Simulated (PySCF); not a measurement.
PySCF input (CCSD(T)/cc-pVDZ):

```python
from pyscf import gto, scf, mp, cc as ccmod

mol = gto.M(
    atom='''
    C    -0.04611676    1.10658486   -0.24043606
    S    -0.01350845   -0.55406625    0.19009309
    H     0.62811865   -1.02039440   -0.89361830
    H    -0.51679079    1.78106912    0.45592676
    H     0.38150795    1.46487603   -1.16118149
    ''',
    basis='cc-pvdz',
    charge=0,
    spin=1,
    verbose=4,
)

mf = scf.UHF(mol)
mf.conv_tol = 1e-10
mf.max_cycle = 100
mf.kernel()
mo, _, stable, _ = mf.stability(return_status=True)
if not stable:
    mf.kernel(mf.make_rdm1(mo, mf.mo_occ))
mp2 = mp.MP2(mf, frozen=6).run()
cc = ccmod.CCSD(mf, frozen=6)
cc.max_cycle = 100
cc.kernel()
et = cc.ccsd_t()
print(f'E(CCSD(T)) = {cc.e_tot + et:.9f}')
```

End of the output:

```
Extra cycle  E= -437.098004136699  delta_E= -1.08e-11  |g|= 1.7e-06  |ddm|= 3.91e-06
converged SCF energy = -437.098004136699  <S^2> = 0.76602807  2S+1 = 2.0159644
uhf_internal: lowest eigs of H = [0.3220652  0.38878287 0.4006534 ]
<class 'pyscf.scf.uhf.UHF'> wavefunction is stable in the internal stability analysis

******** <class 'pyscf.mp.ump2.UMP2'> ********
nocc = (np.int64(7), np.int64(6)), nmo = (41, 41)
frozen orbitals 6
E(UMP2) = -437.354052661141  E_corr = -0.256048524442141
E(SCS-UMP2) = -437.353283585435  E_corr = -0.255279448736353
E_corr(same-spin) = -0.0599755160702497
E_corr(oppo-spin) = -0.196073008371891

******** <class 'pyscf.cc.uccsd.UCCSD'> ********
CC2 = 0
CCSD nocc = (np.int64(7), np.int64(6)), nmo = (41, 41)
frozen orbitals 6
max_cycle = 100
direct = 0
conv_tol = 1e-07
conv_tol_normt = 1e-06
diis_space = 6
diis_start_cycle = 0
diis_start_energy_diff = 1e+09
Init t2, MP2 energy = -0.256048529575289
Init E_corr(UCCSD) = -0.25604852957853
cycle = 1  E_corr(UCCSD) = -0.280077145579803  dE = -0.024028616  norm(t1,t2) = 0.0656958
cycle = 2  E_corr(UCCSD) = -0.287162356514138  dE = -0.00708521093  norm(t1,t2) = 0.0236883
cycle = 3  E_corr(UCCSD) = -0.290331853225858  dE = -0.00316949671  norm(t1,t2) = 0.0145456
cycle = 4  E_corr(UCCSD) = -0.291022102053269  dE = -0.000690248827  norm(t1,t2) = 0.00586437
cycle = 5  E_corr(UCCSD) = -0.290863162169985  dE = 0.000158939883  norm(t1,t2) = 0.00327341
cycle = 6  E_corr(UCCSD) = -0.290891807979916  dE = -2.86458099e-05  norm(t1,t2) = 0.000716331
cycle = 7  E_corr(UCCSD) = -0.290894116777089  dE = -2.30879717e-06  norm(t1,t2) = 0.000225644
cycle = 8  E_corr(UCCSD) = -0.290889964135465  dE = 4.15264162e-06  norm(t1,t2) = 8.76601e-05
cycle = 9  E_corr(UCCSD) = -0.290889327100264  dE = 6.37035201e-07  norm(t1,t2) = 2.71451e-05
cycle = 10  E_corr(UCCSD) = -0.290889000249194  dE = 3.2685107e-07  norm(t1,t2) = 8.86661e-06
cycle = 11  E_corr(UCCSD) = -0.290888911370537  dE = 8.88786575e-08  norm(t1,t2) = 2.69115e-06
cycle = 12  E_corr(UCCSD) = -0.29088888151084  dE = 2.98596964e-08  norm(t1,t2) = 1.12765e-06
cycle = 13  E_corr(UCCSD) = -0.290888872622707  dE = 8.88813312e-09  norm(t1,t2) = 5.21535e-07
UCCSD converged
E(UCCSD) = -437.3888930093217  E_corr = -0.2908888726227072
UCCSD(T) correction = -0.00774777952754312
E(CCSD(T)) = -437.396640789
```
